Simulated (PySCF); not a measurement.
Removing an electron from `C=CPC`

C3H7P.
Z-matrix (Å and degrees, PBE0-D3(BJ)/def2-SVP geometry), rows numbered from 1:
```
C 
C   1  1.3363
P   2  1.8209  1  126.74
C   3  1.8571  2  100.46  1   117.72
H   1  1.0951  2  121.75  3    -5.34
H   1  1.0946  2  121.44  3   174.25
H   2  1.0987  1  118.75  3  -174.14
H   3  1.4290  2   97.02  1    18.06
H   4  1.0993  3  113.16  2   -48.80
H   4  1.1003  3  108.86  2  -170.69
H   4  1.1004  3  108.78  2    72.49
```

Level: CAM-B3LYP/def2-SVPD (PySCF). Frontier orbitals with their largest atomic shares (Löwdin; up to four atoms above 4 %):

```
orbital  ε (eV)                          main atoms
 HOMO−3  -11.36  C4 32 %, P3 30 %, H8 12 %, H11 7 %
 HOMO−2  -10.90  C2 27 %, P3 22 %, C1 12 %, H8 12 %
 HOMO−1   -9.67   C2 34 %, C1 27 %, P3 16 %, C4 7 %
   HOMO   -7.86                                   ?
   LUMO    0.80   C1 30 %, C2 28 %, P3 12 %, C4 8 %
 LUMO+1    1.41   C4 25 %, P3 20 %, H8 11 %, H9 8 %
 LUMO+2    1.82  C1 32 %, H6 13 %, C2 12 %, H5 11 %
```

Q: What vertical ionisation energy does ΔSCF give, and how far is −ε(HOMO) from it?

A: ΔSCF: 8.73 eV (843 kJ/mol; threshold wavelength 142 nm); ⟨S²⟩ of the doublet left behind is 0.769, against 0.75 for a pure doublet. −ε(HOMO) is 7.86 eV, 0.87 eV below it. In exact Kohn–Sham theory the two would be equal; CAM-B3LYP (range-separated hybrid) falls short of its own ΔSCF value by 10 %.

Q: On which atoms does the HOMO lie?

A: P3 (phosphine phosphorus) 50 %, C2 (alkene CH carbon) 15 %, C1 (terminal =CH2 carbon) 14 %, C4 (sp3 carbon bound to phosphorus) 10 %. The HOMO−1 lies 1.81 eV lower.

Q: Shift the occupied levels rigidly so that −ε(HOMO) equals the ΔSCF value. What binding energies result?

A: The shift is +0.87 eV: HOMO 8.73, HOMO−1 10.54, HOMO−2 11.77, HOMO−3 12.23 eV. A rigid shift is only a rough guide to the deeper ionisations.

Q: With α = 66.0 au, estimate the like-pair dispersion coefficient by London's formula C6 = (3/4)α²I.

A: I = 0.3209 Eh, so C6 ≈ 1050 au, a rough estimate.

Q: What total energies stand behind the ΔSCF value?

A: E(N) = -459.59523 Eh and E(N − 1) = -459.27434 Eh at the same geometry, 0.32089 Eh apart.

Q: How many of the 10 lowest singlet excitations (vertical TDDFT, same level) lie below the ionisation energy?

A: All 10; they run from 5.67 to 8.11 eV.

The structure is a single PBE0-D3(BJ)/def2-SVP conformer in the gas phase; no vibrational or solvent corrections.

The TDDFT CAM-B3LYP/def2-SVPD run behind this (11 atoms in its input) took 17 s of wall time on one thread of Arm Neoverse V2, with a peak memory of 0.69 GiB. The host was shared, so the time is rough.
